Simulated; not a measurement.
Born–Oppenheimer molecular dynamics of BClH₄O (7 atoms, charge 0, multiplicity 1). It starts at the highest image of a converged band. Of that band: The profile has 2 maxima (images 1, 6) with wells between them (image 3): this band takes more than one step, which may be the mechanism or a detour left from its start path. A vibrational analysis at the climbing image gives one clearly imaginary mode, 700i cm⁻¹: a first-order saddle point.

Method: RKS r2SCAN-D4/def2-SVP.

```yaml
ensemble: NVE (velocity Verlet)
time_step: 0.5 fs
steps_asked: 200
starting_velocities_drawn_for: 100 K
seed: 9749
```

First frame:

```xyz
7
Properties=species:S:1:pos:R:3
B -0.155 0.242 0.079
Cl 0.011 0.008 2.237
H 0.903 -0.154 -0.330
O -1.395 -0.088 -0.369
H -1.430 -0.974 -0.747
H -0.099 1.564 0.221
H -0.109 1.204 1.159
```

What does the run give?

All steps were run.

- steps done: 200
- time covered: 100 fs
- mean temperature over the second half: 1653 K
- spread of the potential energy over the second half: 24.7 meV per atom
- mean potential energy of the second half above the start: -143.4 meV per atom

The conserved energy stayed within 0.11 meV per atom of its start (net change -0.001 meV per atom), so the integration is sound. The kinetic energy rose, since the run started high on the potential surface and went downhill. It ends in pieces (BClH2O + H2), so much of that is their flight and rotation, not heat. A run of 0.1 ps of so small a system gives no equilibrium averages. The orbitals stay closed-shell, which can raise the energy where a bond breaks towards radicals; this wasn't checked here.

What happens to the structure?

Between its relaxed ends the band would form B1–H6, Cl2–H7 and break B1–Cl2, H6–H7. These pairs go: B1–H6 1.33 → 6.26 Å, Cl2–H7 1.61 → 7.42 Å, B1–Cl2 2.18 → 1.72 Å, H6–H7 1.00 → 0.76 Å. In the last frame they stand as before the step (other bonds may differ from the relaxed reactants and products). It ends as BClH2O + H2. Pairs count as bonded within 1.25 times the sum of covalent radii (0.12 Å more for H–H). Another seed would give other details.

How do temperature and energy run in time?


```json
{"time (fs)": "0", "T (K)": "100", "potential energy less start (eV)": "0.000", "conserved less start (meV/atom)": "0.00"}
{"time (fs)": "5", "T (K)": "40", "potential energy less start (eV)": "0.039", "conserved less start (meV/atom)": "0.02"}
{"time (fs)": "10", "T (K)": "31", "potential energy less start (eV)": "0.045", "conserved less start (meV/atom)": "0.02"}
{"time (fs)": "15", "T (K)": "74", "potential energy less start (eV)": "0.017", "conserved less start (meV/atom)": "0.01"}
{"time (fs)": "20", "T (K)": "100", "potential energy less start (eV)": "0.000", "conserved less start (meV/atom)": "0.01"}
{"time (fs)": "25", "T (K)": "154", "potential energy less start (eV)": "-0.035", "conserved less start (meV/atom)": "0.02"}
{"time (fs)": "30", "T (K)": "383", "potential energy less start (eV)": "-0.182", "conserved less start (meV/atom)": "0.03"}
{"time (fs)": "35", "T (K)": "774", "potential energy less start (eV)": "-0.436", "conserved less start (meV/atom)": "0.00"}
{"time (fs)": "40", "T (K)": "1147", "potential energy less start (eV)": "-0.677", "conserved less start (meV/atom)": "-0.02"}
{"time (fs)": "45", "T (K)": "1447", "potential energy less start (eV)": "-0.870", "conserved less start (meV/atom)": "0.01"}
{"time (fs)": "50", "T (K)": "1779", "potential energy less start (eV)": "-1.085", "conserved less start (meV/atom)": "-0.02"}
{"time (fs)": "55", "T (K)": "1922", "potential energy less start (eV)": "-1.178", "conserved less start (meV/atom)": "-0.05"}
{"time (fs)": "60", "T (K)": "1905", "potential energy less start (eV)": "-1.167", "conserved less start (meV/atom)": "-0.02"}
{"time (fs)": "65", "T (K)": "1688", "potential energy less start (eV)": "-1.026", "conserved less start (meV/atom)": "-0.01"}
{"time (fs)": "70", "T (K)": "1364", "potential energy less start (eV)": "-0.817", "conserved less start (meV/atom)": "0.00"}
{"time (fs)": "75", "T (K)": "1303", "potential energy less start (eV)": "-0.777", "conserved less start (meV/atom)": "0.00"}
{"time (fs)": "80", "T (K)": "1281", "potential energy less start (eV)": "-0.763", "conserved less start (meV/atom)": "0.05"}
{"time (fs)": "85", "T (K)": "1763", "potential energy less start (eV)": "-1.075", "conserved less start (meV/atom)": "-0.05"}
{"time (fs)": "90", "T (K)": "2055", "potential energy less start (eV)": "-1.264", "conserved less start (meV/atom)": "-0.08"}
{"time (fs)": "95", "T (K)": "1644", "potential energy less start (eV)": "-0.998", "conserved less start (meV/atom)": "-0.02"}
{"time (fs)": "100", "T (K)": "1472", "potential energy less start (eV)": "-0.887", "conserved less start (meV/atom)": "0.00"}
```

Run time: 4.6 min on 2 threads of Arm Neoverse V1, with other jobs on the host, peak memory 0.13 GiB.
